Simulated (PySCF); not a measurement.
hydrogen fluoride, triplet, at the geometry of the source list (a higher spin typed on purpose: for a closed-shell molecule this is an excited state); PySCF with CAMB3LYP/def2-TZVP.

The PySCF input:
```python
from pyscf import gto, scf, dft

mol = gto.Mole()
mol.atom = '''
    F     0.46630000    0.00000000    0.00000000
    H    -0.46630000    0.00000000    0.00000000
'''
mol.basis = 'def2-tzvp'
mol.spin = 2
mol.verbose = 3
mol.build()

mf = dft.UKS(mol)
mf.xc = 'camb3lyp'
mf.kernel()
mf.analyze()
```

The log (banner, timings and long lists left out):

```
converged SCF energy = -100.096632654555  <S^2> = 2.0015016  2S+1 = 3.0010009
**** MO energy ****
                             alpha | beta                alpha | beta
MO #1   energy= -25.0388022952372  | -24.998888975549   occ= 1 | 1
MO #2   energy= -1.534915099037    | -1.42915527477288  occ= 1 | 1
MO #3   energy= -0.837796817982572 | -0.784601963350553 occ= 1 | 1
MO #4   energy= -0.809339704626243 | -0.678468452433499 occ= 1 | 1
MO #5   energy= -0.718179876667186 | -0.356516247257339 occ= 1 | 0
MO #6   energy= -0.162394956098552 | 0.0587166600664588 occ= 1 | 0
MO #7   energy= 0.360496846208761  | 0.417317377490616  occ= 0 | 0
MO #8   energy= 0.432501331662323  | 0.462948784334169  occ= 0 | 0
MO #9   energy= 0.448025649252298  | 0.476976400651585  occ= 0 | 0
MO #10  energy= 0.461727006546857  | 0.488138268230003  occ= 0 | 0
MO #11  energy= 0.6648924407069    | 0.69407514531413   occ= 0 | 0
MO #12  energy= 1.32697071246204   | 1.37876271963244   occ= 0 | 0
MO #13  energy= 1.35104017814237   | 1.3795693061262    occ= 0 | 0
MO #14  energy= 1.77008364654965   | 1.82419342844441   occ= 0 | 0

To work with the spin densities directly, `use mulliken_meta_spin()` only printing them here.

 ** Mulliken spin pop alpha/beta on meta-lowdin orthogonal AOs **
 ** Mulliken Spin Density (per atom)  **
spin density of  0 F =      1.15801
spin density of  1 H =      0.84199
 ** Mulliken pop alpha/beta on meta-lowdin orthogonal AOs **
 ** Mulliken atomic charges   ( Nelec_alpha | Nelec_beta ) **
charge of  0F =      0.24441  (     4.95680      3.79879 )
charge of  1H =     -0.24441  (     1.04320      0.20121 )
Dipole moment(X, Y, Z, Debye):  2.45542, -0.00000,  0.00000
```
